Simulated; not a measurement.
Reaction: C2H2O (SMILES C=C=O) → C2HO (SMILES [CH]=C=O, doublet) + H (doublet) (the C-H bond breaks)
Each species at its own B3LYP-D3(BJ)/def2-TZVP minimum.

Total energies in hartree. Radicals and triplets start from unrestricted determinants; spin-orbit coupling is neglected. Cores are frozen in correlated methods. No relativity. Where a partner has so few electrons that a lower coupled-cluster level is exact, that level stands in. The UHF reference of C2HO ([CH]=C=O, doublet) is spin-contaminated (<S^2> up to 0.07 over the pure value in the sets run).

```csv
species,HF/cc-pVTZ,CCSD(T)/cc-pVTZ,HF/cc-pVQZ,CCSD(T)/cc-pVQZ,CCSD(T)/cc-pVDZ,CCSDT(Q)/cc-pVDZ
1: C2H2O (SMILES C=C=O),-151.78469,-152.35813,-151.79577,-152.40356,-152.20848,-152.21075
"2: C2HO (SMILES [CH]=C=O, doublet)",-151.14021,-151.68058,-151.15105,-151.72440,-151.53755,-151.54068
3: H (doublet),-0.49981,-0.49981,-0.49995,-0.49995,-0.49928,-0.49928
```

Problem. Work out the bond dissociation energy (enthalpy at 298 K, B3LYP-D3(BJ) rigid-rotor harmonic-oscillator terms) in kcal/mol: take Hartree-Fock from cc-pVQZ, extrapolate the CCSD(T) correlation energy as X^-3 (X = 3, 4), and add CCSDT(Q) - CCSD(T) in cc-pVDZ. The further terms named in the bracket sum to -0.01046 hartree. 1 hartree = 627.51 kcal/mol.

Solution. 
Species 1: correlation (64·(-0.60779) - 27·(-0.57344))/37 = -0.63286; step -0.00227; E1 = -151.79577 + (-0.63286) + (-0.00227) = -152.43090
Species 2: correlation (64·(-0.57335) - 27·(-0.54037))/37 = -0.59742; step -0.00313; E2 = -151.15105 + (-0.59742) + (-0.00313) = -151.75160
Species 3: correlation (64·(0.00000) - 27·(0.00000))/37 = 0.00000; step +0.00000; E3 = -0.49995 + (0.00000) + (+0.00000) = -0.49995
-1·E1 +1·E2 +1·E3 -0.01046 = 0.16889 hartree = 106.0 kcal/mol. From measured enthalpies of formation at 298 K: 106.2 kcal/mol (Active Thermochemical Tables 1.112 (ions: stationary electron), as tabulated in the package chemicals). The calculations leave out spin-orbit terms. The composite differs from it by -0.3 kcal/mol; core, relativistic and spin-orbit terms are not in it.
